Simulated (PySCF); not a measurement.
Isomers of C4H9NO, one conformer each. Method: core-valence-separated Tamm–Dancoff BHandHLYP/aug-pcX-1 (pcseg-1 on H) in PySCF, non-relativistic, gas phase, PBE0-D3(BJ)/def2-SVP geometry. The energies are unshifted.

P. `C1COCCN1`
Q. `CC(C)C(N)=O`

Main lines, eV (oscillator strength):
1. C K: 286.1 (0.042), 286.7 (0.044), 286.7 (0.058), 287.2 (0.062), 287.3 (0.019); N K: 399.5 (0.021), 401.0 (0.002), 401.2 (0.002), 401.7 (0.010), 401.9 (0.009); O K: 533.8 (0.005), 534.0 (0.011), 534.4 (0.011), 534.6 (0.005), 535.1 (0.026)
2. C K: 284.8 (0.086), 285.3 (0.010), 285.4 (0.010), 285.7 (0.020), 286.0 (0.027); N K: 399.9 (0.012), 400.2 (0.022), 400.9 (0.034), 402.2 (0.006), 402.9 (0.006); O K: 529.5 (0.042)
Listed: the first five lines at most of each edge with a tenth or more of its strongest line's intensity; roots within 0.03 eV on the same or equivalent atoms are summed. Only the lowest roots were sought, and the top ones are left out.

Question: Which spectrum belongs to which isomer?

Answer: 1 = P, 2 = Q.
- P: first C line listed at 286.1 eV, hole on the sp3 carbon bound to nitrogen; first N line listed at 399.5 eV, hole on the secondary amine nitrogen; first O line listed at 533.8 eV, hole on the cyclic ether oxygen.
- Q: first C line listed at 284.8 eV, hole on the amide carbonyl carbon (1s→π*); first N line listed at 399.9 eV, hole on the amide nitrogen; first O line listed at 529.5 eV, hole on the amide oxygen (1s→π*).

Question: What are the ground-state energies of the isomers at BHandHLYP/aug-pcX-1 (pcseg-1 on H), relative to the lowest?

Answer: P 133.5, Q 0.0 kJ/mol (electronic energies on these geometries, no dispersion or zero-point terms).

Of two timed runs behind this (inputs of 15 atoms), the shorter took 19 s of wall time and the longer 34 s, on one thread of Arm Neoverse N1 or Arm Neoverse V2. The hosts were shared with other jobs.
